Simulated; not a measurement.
# C2H3F: interaction energy of a dimer with the counterpoise correction, by script

How strongly do two molecules of C2H3F bind, and how much of that is basis error? Wanted for C2H3F: the interaction energy of a dimer with the counterpoise correction. SMILES: C=CF.

Computed with an electronic-structure code, driven from Python. Level of theory: r2SCAN+D3(BJ)/cc-pVDZ.

### 1 The system

Bond lengths: C1–C2 1.279 Å, C2–F3 1.327 Å, C1–H4 1.032 Å, C1–H5 1.142 Å, C2–H6 1.096 Å. Angles: C1–C2–F3 118.6°, C1–C2–H6 128.2°, F3–C2–H6 113.2°, C2–C1–H4 123.4°, C2–C1–H5 121.0°, H4–C1–H5 115.6°.

No structure file is read: the coordinates are typed or built in the script.

### 2 Script

Contents of run_dimer.py:

```python
'''Interaction energy of two C2H3F molecules, with the counterpoise correction.'''

import dft as az

FIRST = [
    ('C', (-0.5187, 0.0618, -0.4138)),
    ('C', (0.4779, 0.003, 0.3858)),
    ('F', (0.9098, -1.1898, 0.7755)),
    ('H', (-0.9994, -0.7733, -0.7843)),
    ('H', (-0.9325, 1.0669, -0.7648)),
    ('H', (1.0629, 0.8316, 0.8015)),
]
SECOND = [
    ('C', (5.5414, 0.619, -0.3897)),
    ('C', (4.3448, 0.4236, 0.0178)),
    ('F', (3.3433, 0.6423, -0.825)),
    ('H', (5.7717, 0.9269, -1.3477)),
    ('H', (6.4332, 0.4564, 0.3052)),
    ('H', (4.013, 0.0705, 1.0011)),
]

def energy(atoms, ghosts=()):
    molecule = az.Crystal.molecule()
    for symbol, xyz in atoms:
        molecule = molecule.atom(symbol, xyz)
    calc = (
        molecule.calculation()
        .basis(gaussian='cc-pVDZ')
        .functional('r2scan', dispersion='d3bj')
    )
    deck = calc.input()
    if ghosts:
        deck = deck.set(az.key.basis.gaussian.ghost_atoms, [{'symbol': s, 'position_ang': list(xyz)} for s, xyz in ghosts])
    return az.Session.from_dict(deck).plan().execute().report['free_energy_ev']

# monomers in their own basis and in the basis of the dimer
both = energy(FIRST + SECOND)
alone = energy(FIRST) + energy(SECOND)
ghosted = energy(FIRST, SECOND) + energy(SECOND, FIRST)
print(f'dimer {both:.6f} eV')
print(f'interaction, uncorrected   {96.485332 * (both - alone):8.3f} kJ/mol')
print(f'interaction, counterpoise  {96.485332 * (both - ghosted):8.3f} kJ/mol')
print(f'basis-set superposition    {96.485332 * (alone - ghosted):8.3f} kJ/mol')
```

### 3 The input behind the calls

The engine receives this input (first run):

```yaml
crystal:
  periodic: [false, false, false]
  atoms:
    - { symbol: C, position_ang: [-0.5187, 0.0618, -0.4138] }
    - { symbol: C, position_ang: [0.4779, 0.003, 0.3858] }
    - { symbol: F, position_ang: [0.9098, -1.1898, 0.7755] }
    - { symbol: H, position_ang: [-0.9994, -0.7733, -0.7843] }
    - { symbol: H, position_ang: [-0.9325, 1.0669, -0.7648] }
    - { symbol: H, position_ang: [1.0629, 0.8316, 0.8015] }
    - { symbol: C, position_ang: [5.5414, 0.619, -0.3897] }
    - { symbol: C, position_ang: [4.3448, 0.4236, 0.0178] }
    - { symbol: F, position_ang: [3.3433, 0.6423, -0.825] }
    - { symbol: H, position_ang: [5.7717, 0.9269, -1.3477] }
    - { symbol: H, position_ang: [6.4332, 0.4564, 0.3052] }
    - { symbol: H, position_ang: [4.013, 0.0705, 1.0011] }
basis:
  gaussian:
    orbitals: cc-pVDZ
hamiltonian:
  xc: r2scan
  dispersion: d3bj
```

### 4 Running it

On the command line:

```sh
> python run_dimer.py
```

Output:

```text
DeckWarning: the engine holds no damping parameters fitted to this dispersion correction and functional, so the run takes those fitted to r2scan beside the three-body term, which d3bj leaves out (hamiltonian.dispersion, under Limitations)
dimer -9672.692335 eV
interaction, uncorrected     -7.265 kJ/mol
interaction, counterpoise    -2.544 kJ/mol
basis-set superposition       4.721 kJ/mol
```

(Warnings from the package without file and line.)

Wall time 14 s (1 thread of Arm Neoverse V2, shared host); peak memory 0.22 GiB.

### 5 Inputs of later runs

The engine's inputs for some of the other runs:

Run 2, against run 1:

```diff
@@ -10,6 +9,0 @@
-    - { symbol: C, position_ang: [5.5414, 0.619, -0.3897] }
-    - { symbol: C, position_ang: [4.3448, 0.4236, 0.0178] }
-    - { symbol: F, position_ang: [3.3433, 0.6423, -0.825] }
-    - { symbol: H, position_ang: [5.7717, 0.9269, -1.3477] }
-    - { symbol: H, position_ang: [6.4332, 0.4564, 0.3052] }
-    - { symbol: H, position_ang: [4.013, 0.0705, 1.0011] }
```

Run 4, against run 1:

```diff
@@ -10,6 +9,0 @@
-    - { symbol: C, position_ang: [5.5414, 0.619, -0.3897] }
-    - { symbol: C, position_ang: [4.3448, 0.4236, 0.0178] }
-    - { symbol: F, position_ang: [3.3433, 0.6423, -0.825] }
-    - { symbol: H, position_ang: [5.7717, 0.9269, -1.3477] }
-    - { symbol: H, position_ang: [6.4332, 0.4564, 0.3052] }
-    - { symbol: H, position_ang: [4.013, 0.0705, 1.0011] }
@@ -18,0 +13,7 @@
+    ghost_atoms:
+      - { symbol: C, position_ang: [5.5414, 0.619, -0.3897] }
+      - { symbol: C, position_ang: [4.3448, 0.4236, 0.0178] }
+      - { symbol: F, position_ang: [3.3433, 0.6423, -0.825] }
+      - { symbol: H, position_ang: [5.7717, 0.9269, -1.3477] }
+      - { symbol: H, position_ang: [6.4332, 0.4564, 0.3052] }
+      - { symbol: H, position_ang: [4.013, 0.0705, 1.0011] }
```

Run 5, against run 1:

```diff
@@ -4,6 +3,0 @@
-    - { symbol: C, position_ang: [-0.5187, 0.0618, -0.4138] }
-    - { symbol: C, position_ang: [0.4779, 0.003, 0.3858] }
-    - { symbol: F, position_ang: [0.9098, -1.1898, 0.7755] }
-    - { symbol: H, position_ang: [-0.9994, -0.7733, -0.7843] }
-    - { symbol: H, position_ang: [-0.9325, 1.0669, -0.7648] }
-    - { symbol: H, position_ang: [1.0629, 0.8316, 0.8015] }
@@ -18,0 +13,7 @@
+    ghost_atoms:
+      - { symbol: C, position_ang: [-0.5187, 0.0618, -0.4138] }
+      - { symbol: C, position_ang: [0.4779, 0.003, 0.3858] }
+      - { symbol: F, position_ang: [0.9098, -1.1898, 0.7755] }
+      - { symbol: H, position_ang: [-0.9994, -0.7733, -0.7843] }
+      - { symbol: H, position_ang: [-0.9325, 1.0669, -0.7648] }
+      - { symbol: H, position_ang: [1.0629, 0.8316, 0.8015] }
```

### 6 The runs side by side

From the records of these 5 runs:

| run | system | ghost atoms | energy (eV) | SCF cycles | CPU time (s) |
| --- | --- | --- | --- | --- | --- |
| 1 | C4H6F2 | not set | -9672.6923 | 19 | 4.6 |
| 2 | C2H3F | not set | -4836.3085 | 14 | 1.3 |
| 3 | C2H3F | not set | -4836.3085 | 14 | 1.3 |
| 4 | C2H3F | a list of 6 | -4836.3201 | 15 | 3 |
| 5 | C2H3F | a list of 6 | -4836.3458 | 14 | 3.2 |

Totals carry meaning only in balanced differences at one level of theory.

### 7 Results

| quantity | value |
| --- | --- |
| interaction energy, uncorrected | -7.265 kJ/mol |
| interaction energy, counterpoise | -2.544 kJ/mol |
| runs compared | 5 |

**Reading.** The counterpoise correction takes away 65 % of the apparent binding. Uncorrected it is -7.265 kJ/mol, with the counterpoise correction -2.544 kJ/mol; the difference, 4.72 kJ/mol, is the superposition error. Notes:
- The dimer is a generated trial pose of unrelaxed monomers, not a minimum, so the figure is no binding energy, and the basis set is small.
- A dispersion term here runs with damping parameters fitted for another variant or functional.
